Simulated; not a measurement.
## One elementary step

Start structure (SiH₄ClF, closed shell), relaxed at PBE0-D4/def2-TZVP:

| atom | x (Å) | y (Å) | z (Å) |
| --- | --- | --- | --- |
| Si1 | -0.4715 | -0.5707 | 0.6526 |
| H2 | 0.7194 | -1.4097 | 0.4061 |
| H3 | -1.1226 | -0.9240 | 1.9331 |
| H4 | -1.4280 | -0.6337 | -0.4718 |
| Cl5 | 0.1669 | 1.3972 | 0.8300 |
| H6 | 0.9756 | 1.2729 | -1.2674 |
| F7 | 1.1601 | 0.8680 | -2.0825 |

The step: SiH₃Cl ([SiH3][Cl]) + HF → SiH₂ClF ([F][SiH2][Cl]) + H₂; bonds formed: Si1–F7, H2–H6; bonds broken: Si1–H2, H6–F7. Program: an electronic-structure code. Basis: def2-TZVPP and def2-QZVPP. Cores are frozen in the correlated methods. Extrapolation: Hartree–Fock as exp(−7.88 √X), correlation as X^−2.97. Energies below are by CCSD(T) at an estimated basis limit (MP2 extrapolated from triple and quadruple zeta, plus CCSD(T) − MP2 in triple zeta).

(1) What are the electronic barrier and the energy of the step, from the start structure to the end structure? (An estimate is asked for; the value comes from the calculation.)

No T1 diagnostic of these runs exceeds 0.012.

## Answers

(1) By the calculation: Barrier 38.05 kcal/mol; step energy -25.59 kcal/mol (downhill); reverse barrier, their difference, 63.64 kcal/mol. Barrier and step energy count from the start structure, the reverse barrier from the end structure.

The saddle point: One imaginary mode of 1141i cm⁻¹.
```csv
pair,start (Å),saddle (Å),end (Å)
Si1–F7,3.49,1.93,1.59
H2–H6,3.17,1.00,0.75
Si1–H2,1.48,1.69,4.12
H6–F7,0.93,1.18,2.74
```

Zero-point energy (harmonic, PBE0-D4): ZPE is 23.59 kcal/mol at the start and 22.24 kcal/mol at the saddle, so the barrier goes from 38.05 to 36.70 kcal/mol.

Labels in which every atom is bracketed show which atoms are joined, not bond orders.

For scale, one of the runs: CCSD(T)/def2-TZVPP, 171 basis functions, launched by `dft run in.yaml --threads 2 --pin off --events-out ev --progress --plain --max-ram 4352MiB`. The run took 27 s on 2 CPU threads of an Arm Neoverse V1 (shared host), with 1.4 GiB of host memory at its peak.
